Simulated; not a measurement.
Program: an electronic-structure code.

Input file:

```yaml
crystal:
  periodic: [false, false, false]
  atoms:
    - { symbol: B, position_ang: [-1.18319, 1.079154, -1.423616] }
    - { symbol: Si, position_ang: [0.187606, 0.808928, -0.062698] }
    - { symbol: Si, position_ang: [0.704319, -1.203367, 1.014177] }
    - { symbol: H, position_ang: [-1.859466, 0.162734, -1.783282] }
    - { symbol: H, position_ang: [-1.345307, 2.162563, -1.899602] }
    - { symbol: H, position_ang: [1.042929, 1.941864, 0.395508] }
    - { symbol: H, position_ang: [2.113247, -1.605656, 0.744302] }
    - { symbol: H, position_ang: [-0.202876, -2.276846, 0.526259] }
    - { symbol: H, position_ang: [0.542737, -1.069373, 2.488952] }
magnetization:
  spin_polarized: true
  initial_magnetization: 1
basis:
  gaussian: { orbitals: "6-31G*" }
hamiltonian:
  xc: b3lyp
neb:
  order_check: false
  images: 2
  f_tol: 0.03
  max_iterations: 8
  climbing: true
  final_atoms:
    - { symbol: H, position_ang: [-0.59690355, -1.83789003, 1.33407202] }
    - { symbol: H, position_ang: [1.5862964, -2.23251464, 0.36452578] }
    - { symbol: H, position_ang: [1.36724724, -0.77328078, 2.26764446] }
    - { symbol: H, position_ang: [1.64283038, 1.28078327, -0.81705412] }
    - { symbol: H, position_ang: [-1.37720305, 2.20140956, -1.8306262] }
    - { symbol: H, position_ang: [-2.3578823, 0.70916025, -0.78756674] }
    - { symbol: Si, position_ang: [0.71036741, -1.21044194, 1.00320838] }
    - { symbol: Si, position_ang: [0.36879283, 0.60746394, -0.43160952] }
    - { symbol: B, position_ang: [-1.34354635, 1.25531138, -1.10259406] }
  initial_path: idpp
```

Command:

```bash
$ dft run input.yaml --threads 1 --pin off --max-ram 2048MiB --backend cpu --events-out ev --progress --plain --runs-dir out
```

**Question.** What does the program answer?

**Answer.** The input was rejected before any iteration.

```
Error: 6 input errors — fix all and re-run
  1. invalid value for `neb.final_atoms`: atom 0 is H but atom 0 of crystal.atoms is B — the final endpoint must list the same atoms in the same order
  2. invalid value for `neb.final_atoms`: atom 1 is H but atom 1 of crystal.atoms is Si — the final endpoint must list the same atoms in the same order
  3. invalid value for `neb.final_atoms`: atom 2 is H but atom 2 of crystal.atoms is Si — the final endpoint must list the same atoms in the same order
  4. invalid value for `neb.final_atoms`: atom 6 is Si but atom 6 of crystal.atoms is H — the final endpoint must list the same atoms in the same order
  5. invalid value for `neb.final_atoms`: atom 7 is Si but atom 7 of crystal.atoms is H — the final endpoint must list the same atoms in the same order
  6. invalid value for `neb.final_atoms`: atom 8 is B but atom 8 of crystal.atoms is H — the final endpoint must list the same atoms in the same order
```

The B3LYP/6-31G* path search behind this (9 atoms in its input) lasted 0.02 s of wall time on one thread of Intel Xeon 6975P-C (Granite Rapids). The host was shared, so the time is rough. The program was a development build.
